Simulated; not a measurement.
## Nudged elastic band run: H6NSi

Input file:

```yaml
crystal:
  periodic: [false, false, false]
  atoms:
    - { symbol: H, position_ang: [-1.460113, -0.63146, -0.927384] }
    - { symbol: "N", position_ang: [-0.720142, -0.746201, -1.620731] }
    - { symbol: Si, position_ang: [0.299971, 0.613956, 1.24052] }
    - { symbol: H, position_ang: [-0.332922, 0.182392, -1.786603] }
    - { symbol: H, position_ang: [0.014821, -1.296276, -1.176363] }
    - { symbol: H, position_ang: [0.239683, 1.342308, 2.54457] }
    - { symbol: H, position_ang: [1.195695, 1.32701, 0.280863] }
    - { symbol: H, position_ang: [0.762906, -0.791728, 1.445128] }
magnetization:
  spin_polarized: true
  initial_magnetization: 1
basis:
  gaussian: { orbitals: def2-SVP }
hamiltonian:
  xc: r2scan
neb:
  order_check: false
  images: 9
  f_tol: 0.05
  max_iterations: 60
  final_atoms:
    - { symbol: H, position_ang: [-1.23560031, 0.26693958, 0.48865091] }
    - { symbol: "N", position_ang: [-0.56635039, -0.92067135, -2.01447912] }
    - { symbol: Si, position_ang: [0.10481287, 0.50135555, 1.09793193] }
    - { symbol: H, position_ang: [0.00782244, -0.06032794, -2.06451429] }
    - { symbol: H, position_ang: [0.00707859, -1.51505317, -1.38981576] }
    - { symbol: H, position_ang: [-0.04032642, 1.13160909, 2.44079599] }
    - { symbol: H, position_ang: [0.9016951, 1.39731138, 0.20855489] }
    - { symbol: H, position_ang: [0.82076712, -0.80116213, 1.23287546] }
  initial_path:
    images:
      - { positions_ang: [[-1.460113, -0.63146, -0.927384], [-0.720142, -0.746201, -1.620731], [0.299971, 0.613956, 1.24052], [-0.332922, 0.182392, -1.786603], [0.014821, -1.296276, -1.176363], [0.239683, 1.342308, 2.54457], [1.195695, 1.32701, 0.280863], [0.762906, -0.791728, 1.445128]] }
      - { positions_ang: [[-1.25491206, -0.54081908, -0.80772789], [-0.77424156, -0.72859804, -1.58611582], [0.33874874, 0.58511714, 1.22500071], [-0.41229911, 0.15367257, -1.85721736], [-0.07366869, -1.333604, -1.26863748], [0.09189162, 1.30342697, 2.43099851], [1.25790707, 1.33437922, 0.34782973], [0.82647297, -0.77357378, 1.5158696]] }
      - { positions_ang: [[-1.04971112, -0.45017817, -0.68807179], [-0.82834112, -0.71099508, -1.55150064], [0.37752649, 0.55627828, 1.20948142], [-0.49167622, 0.12495315, -1.92783172], [-0.16215837, -1.370932, -1.36091197], [-0.05589975, 1.26454594, 2.31742703], [1.32011915, 1.34174845, 0.41479647], [0.89003994, -0.75541956, 1.5866112]] }
      - { positions_ang: [[-0.84451017, -0.35953725, -0.56841568], [-0.88244067, -0.69339212, -1.51688546], [0.41630423, 0.52743942, 1.19396214], [-0.57105333, 0.09623372, -1.99844608], [-0.25064806, -1.40826, -1.45318645], [-0.20369113, 1.22566491, 2.20385554], [1.38233122, 1.34911767, 0.4817632], [0.95360691, -0.73726534, 1.6573528]] }
      - { positions_ang: [[-0.63930923, -0.26889633, -0.44875958], [-0.93654023, -0.67578916, -1.48227028], [0.45508198, 0.49860055, 1.17844285], [-0.65043044, 0.06751429, -2.06906044], [-0.33913775, -1.445588, -1.54546093], [-0.3514825, 1.18678388, 2.09028405], [1.4445433, 1.35648689, 0.54872993], [1.01717388, -0.71911112, 1.7280944]] }
      - { positions_ang: [[-0.43410829, -0.17825542, -0.32910347], [-0.99063979, -0.6581862, -1.4476551], [0.49385972, 0.46976169, 1.16292356], [-0.72980756, 0.03879486, -2.1396748], [-0.42762743, -1.48291601, -1.63773541], [-0.49927388, 1.14790285, 1.97671257], [1.50675537, 1.36385611, 0.61569667], [1.08074085, -0.7009569, 1.798836]] }
      - { positions_ang: [[-0.59440669, -0.08921642, -0.1655526], [-0.90578191, -0.71068323, -1.56101991], [0.41605035, 0.47608046, 1.14992523], [-0.58228156, 0.0189703, -2.1246427], [-0.34068623, -1.48934344, -1.58815148], [-0.40748439, 1.1446441, 2.06952925], [1.38574332, 1.37054717, 0.53426831], [1.0287461, -0.72099795, 1.68564389]] }
      - { positions_ang: [[-0.7547051, -0.00017742, -0.00200172], [-0.82092403, -0.76318026, -1.67438471], [0.33824098, 0.48239923, 1.13692691], [-0.43475556, -0.00085426, -2.10961059], [-0.25374503, -1.49577087, -1.53856755], [-0.3156949, 1.14138535, 2.16234593], [1.26473126, 1.37723822, 0.45283995], [0.97675136, -0.74103899, 1.57245178]] }
      - { positions_ang: [[-0.9150035, 0.08886158, 0.16154916], [-0.73606615, -0.81567729, -1.78774952], [0.26043161, 0.488718, 1.12392858], [-0.28722956, -0.02067882, -2.09457849], [-0.16680382, -1.50219831, -1.48898362], [-0.2239054, 1.13812659, 2.25516262], [1.14371921, 1.38392927, 0.3714116], [0.92475661, -0.76108004, 1.45925967]] }
      - { positions_ang: [[-1.0753019, 0.17790058, 0.32510003], [-0.65120827, -0.86817432, -1.90111432], [0.18262224, 0.49503678, 1.11093025], [-0.13970356, -0.04050338, -2.07954639], [-0.07986262, -1.50862574, -1.43939969], [-0.13211591, 1.13486784, 2.3479793], [1.02270715, 1.39062032, 0.28998324], [0.87276187, -0.78112109, 1.34606756]] }
      - { positions_ang: [[-1.23560031, 0.26693958, 0.48865091], [-0.56635039, -0.92067135, -2.01447912], [0.10481287, 0.50135555, 1.09793193], [0.00782244, -0.06032794, -2.06451429], [0.00707859, -1.51505317, -1.38981576], [-0.04032642, 1.13160909, 2.44079599], [0.9016951, 1.39731138, 0.20855489], [0.82076712, -0.80116213, 1.23287546]] }
```

Launched with:

```bash
$ dft run input.yaml --threads 2 --pin off --max-ram 3072MiB --backend cpu --events-out ev --progress --plain --runs-dir out
```

Output, in part (warnings, iteration lines, the closing report on the highest movable image, with atoms numbered from 0):

```
NEB end point (image 0): max|allowed force component| = 1.665e-2 eV/Å (the criterion of neb.relax_end_points is 1.000e-2)
NEB end point (image 10): max|allowed force component| = 2.149e-2 eV/Å (the criterion of neb.relax_end_points is 1.000e-2)
NEB iter   1: max|band force component| = 5.712e0 eV/Å  barrier→ = 1.6424 eV  barrier← = 0.7773 eV  Δτ_max = 0.2000 Å  (331 SCF iters)
NEB iter   2: max|band force component| = 2.174e0 eV/Å  barrier→ = 1.0564 eV  barrier← = 0.1913 eV  Δτ_max = 0.1996 Å  (293 SCF iters)
NEB iter   3: max|band force component| = 9.483e-1 eV/Å  barrier→ = 0.9723 eV  barrier← = 0.1071 eV  Δτ_max = 0.1983 Å  (293 SCF iters)
NEB iter   4: max|band force component| = 5.794e-1 eV/Å  barrier→ = 1.0205 eV  barrier← = 0.1553 eV  Δτ_max = 0.1949 Å  (299 SCF iters)
NEB iter   5: max|band force component| = 9.694e-1 eV/Å  barrier→ = 1.0282 eV  barrier← = 0.1631 eV  Δτ_max = 0.1010 Å  (305 SCF iters)
NEB iter   6: max|band force component| = 1.063e0 eV/Å  barrier→ = 0.9841 eV  barrier← = 0.1189 eV  Δτ_max = 0.0505 Å  (299 SCF iters)
NEB iter   7: max|band force component| = 4.745e-1 eV/Å  barrier→ = 0.9378 eV  barrier← = 0.0727 eV  CI = image 6  Δτ_max = 0.1012 Å  (285 SCF iters)
NEB iter   8: max|band force component| = 1.583e-1 eV/Å  barrier→ = 0.9513 eV  barrier← = 0.0862 eV  CI = image 6  Δτ_max = 0.1298 Å  (297 SCF iters)
NEB iter   9: max|band force component| = 4.236e-1 eV/Å  barrier→ = 0.9503 eV  barrier← = 0.0852 eV  CI = image 6  Δτ_max = 0.0658 Å  (287 SCF iters)
NEB iter  10: max|band force component| = 2.803e-1 eV/Å  barrier→ = 0.9492 eV  barrier← = 0.0840 eV  CI = image 6  Δτ_max = 0.0332 Å  (283 SCF iters)
NEB iter  11: max|band force component| = 8.392e-2 eV/Å  barrier→ = 0.9464 eV  barrier← = 0.0813 eV  CI = image 6  Δτ_max = 0.0195 Å  (271 SCF iters)
NEB iter  12: max|band force component| = 5.903e-2 eV/Å  barrier→ = 0.9460 eV  barrier← = 0.0809 eV  CI = image 6  Δτ_max = 0.0249 Å  (264 SCF iters)
NEB iter  13: max|band force component| = 3.723e-2 eV/Å  barrier→ = 0.9455 eV  barrier← = 0.0804 eV  CI = image 6  Δτ_max = 0.0000 Å  (531 SCF iters)
Total energy: -9457.27648289 eV, -347.5485003738 hartree
Atom 0 at    -0.608305     0.005389    -0.117085 Å, force     0.001082    -0.000808    -0.002261 eV/Å
Atom 1 at    -0.971431    -0.644063    -1.572714 Å, force    -0.039088    -0.002324    -0.010855 eV/Å
Atom 2 at     0.343804     0.456119     1.038746 Å, force     0.014175     0.003640     0.008646 eV/Å
Atom 3 at    -0.296455    -0.079093    -2.115396 Å, force     0.013532    -0.004163     0.000642 eV/Å
Atom 4 at    -0.447099    -1.524222    -1.432365 Å, force     0.014190     0.001187    -0.002250 eV/Å
Atom 5 at    -0.437486     1.052672     2.161788 Å, force    -0.005302     0.002341     0.003652 eV/Å
Atom 6 at     1.310054     1.463639     0.506256 Å, force     0.000869     0.002072     0.000636 eV/Å
Atom 7 at     1.106819    -0.730439     1.530772 Å, force     0.000541    -0.001945     0.001790 eV/Å
Dipole moment:     0.303601    -0.069200    -0.078832 e Å
```

The forces met the threshold. A vibrational analysis at the climbing image gives one clearly imaginary mode, 365i cm⁻¹: a first-order saddle point.

Final band (atoms are numbered from 1 in the order of the input):

```tsv
image	path coordinate (Å)	energy (eV)	H1–N2 (Å)	H1–Si3 (Å)
0	0.00	0.00	1.02	3.06
1	0.42	0.00	1.02	3.05
2	0.85	0.01	1.02	2.93
3	1.27	0.04	1.02	2.74
4	1.70	0.11	1.03	2.41
5	2.12	0.32	1.10	2.00
6	2.55	0.95	1.63	1.56
7	2.98	0.89	2.11	1.50
8	3.42	0.88	2.45	1.49
9	3.86	0.87	2.63	1.49
10	4.29	0.87	2.85	1.49
```

The run took 3.2 min on 2 threads of AMD EPYC 7R43 64-Core Processor (Zen 3), with other jobs on the host, peak memory 0.17 GiB.
